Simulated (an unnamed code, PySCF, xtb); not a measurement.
Stretching the P1–H2 bond in PH3 (SMILES P) (multiplicity 1 held, fragments rigid). Energies count from the point at 1.419 Å.
Geometry at that point (charge 0, multiplicity 1):
```xyz
4

P     -0.0010     0.0001     0.1282
H     -0.4809     1.0879    -0.6459
H      1.1907    -0.1237    -0.6315
H     -0.6944    -0.9657    -0.6460
```

| level | energy at R = 4.540 Å (kcal/mol) | cost |
|---|---|---|
| GFN2-xTB | 96.97 | - |
| R-HF/3-21G | 172.17 | - |
| R-HF/6-31G* | 174.63 | - |
| U-HF/6-31G* | 62.48 | - |
| R-HF/cc-pV(T+d)Z | 169.33 | - |
| U-HF/cc-pV(T+d)Z | 63.51 | - |
| R-PBE/cc-pV(T+d)Z | 115.78 | ×1 |
| U-PBE/cc-pV(T+d)Z | 84.86 | - |
| R-r2SCAN/cc-pV(T+d)Z | 124.38 | ×1 |
| U-r2SCAN/cc-pV(T+d)Z | 84.43 | - |
| R-B3LYP/cc-pV(T+d)Z | 126.04 | ×1 |
| U-B3LYP/cc-pV(T+d)Z | 86.15 | - |
| R-wB97X-V/cc-pV(T+d)Z | 157.40 | ×2 |
| U-wB97X-V/cc-pV(T+d)Z | 87.58 | - |
| R-MP2/6-31G* | 102.29 | - |
| R-MP2/cc-pV(T+d)Z | 116.03 | - |
| U-MP2/cc-pV(T+d)Z | 84.19 | - |
| R-SCS-MP2/cc-pV(T+d)Z | 105.20 | - |
| U-SCS-MP2/cc-pV(T+d)Z | 86.23 | - |
| R-CCSD/cc-pV(T+d)Z | 97.66 | - |
| U-CCSD/cc-pV(T+d)Z | 85.11 | - |
| R-CCSD(T)/cc-pV(T+d)Z | 73.97 | ×4 |
| U-CCSD(T)/cc-pV(T+d)Z | 85.84 | - |
| R-CCSDT/cc-pV(T+d)Z | 86.43 | - |
| R-CCSDT(Q)/cc-pV(T+d)Z | 85.13 | ×100 |
| CASSCF(2,2)/cc-pV(T+d)Z | 76.07 | - |
| SC-NEVPT2 on CASSCF(2,2)/cc-pV(T+d)Z | 81.33 | - |
| FIC-NEVPT4(SD) on CASSCF(2,2)/cc-pV(T+d)Z | 84.31 | - |
| FIC-MRCISD on CASSCF(2,2)/cc-pV(T+d)Z | 84.78 | - |
| FIC-MRCISD+Q on CASSCF(2,2)/cc-pV(T+d)Z | 85.62 | - |

The rows run from 62.48 (U-HF/6-31G*) to 174.63 kcal/mol (R-HF/6-31G*). In cc-pV(T+d)Z the value moves U-HF 63.51, U-MP2 84.19, U-CCSD 85.11, U-CCSD(T) 85.84, a shift of 22.33 from U-HF to U-CCSD(T). The 4 U-functionals in cc-pV(T+d)Z without D3 or D4 span 3.15, from U-r2SCAN to U-wB97X-V. At this long bond restricted coupled cluster breaks down on its closed-shell reference: R-CCSD ends too high (97.66) and R-CCSD(T) too low (73.97), against 85.13 from R-CCSDT(Q) and 85.62 from FIC-MRCISD+Q, which is a failure of those two methods and not the bond's true energy.

Restricted levels (R-, RO-) in cc, def2 and unpolarised 6-31G sets keep to the state of the molecule at rest. Unrestricted levels (U-) break spin symmetry where that is lower. Active spaces are followed from a long bond inwards. Levels need not reach the same state.

Cores are frozen in the correlated methods. Rows in 3-21G, 6-31G* carry no dispersion term and start afresh at each structure (6-31G* with six Cartesian d functions). MP2/6-31G* freezes PySCF's default core.

Doubts at one or more of the structures used: a restricted determinant that unrestricted orbitals would lower (R-HF/3-21G, R-HF/6-31G*, R-HF/cc-pV(T+d)Z, R-PBE/cc-pV(T+d)Z, R-r2SCAN/cc-pV(T+d)Z, R-B3LYP/cc-pV(T+d)Z, R-wB97X-V/cc-pV(T+d)Z, R-MP2/6-31G*, R-MP2/cc-pV(T+d)Z, R-SCS-MP2/cc-pV(T+d)Z, R-CCSD/cc-pV(T+d)Z, R-CCSD(T)/cc-pV(T+d)Z, R-CCSDT/cc-pV(T+d)Z, R-CCSDT(Q)/cc-pV(T+d)Z); a spin-contaminated determinant (U-HF/6-31G*, U-HF/cc-pV(T+d)Z, U-PBE/cc-pV(T+d)Z, U-r2SCAN/cc-pV(T+d)Z, U-B3LYP/cc-pV(T+d)Z, U-wB97X-V/cc-pV(T+d)Z, U-MP2/cc-pV(T+d)Z, U-SCS-MP2/cc-pV(T+d)Z, U-CCSD/cc-pV(T+d)Z, U-CCSD(T)/cc-pV(T+d)Z); other coupled-cluster roots lie near (R-CCSD/cc-pV(T+d)Z, R-CCSD(T)/cc-pV(T+d)Z, R-CCSDT/cc-pV(T+d)Z, R-CCSDT(Q)/cc-pV(T+d)Z); T1 above 0.05 (R-CCSD/cc-pV(T+d)Z, R-CCSD(T)/cc-pV(T+d)Z, R-CCSDT/cc-pV(T+d)Z, R-CCSDT(Q)/cc-pV(T+d)Z).

Run with the unnamed code (Gaussian orbitals); PySCF for 3-21G rows, 6-31G* rows; xtb for the GFN methods. Each number belongs to the level named beside it. The GFN methods have no spin term and hold the electronic entropy of 300 K.

Costs are rough ratios of core time to R-PBE/cc-pV(T+d)Z (about 1.4 s over the structures, on one shared machine); a dash marks a level with no comparable run of its own.

The unnamed code is a program for electronic structure.
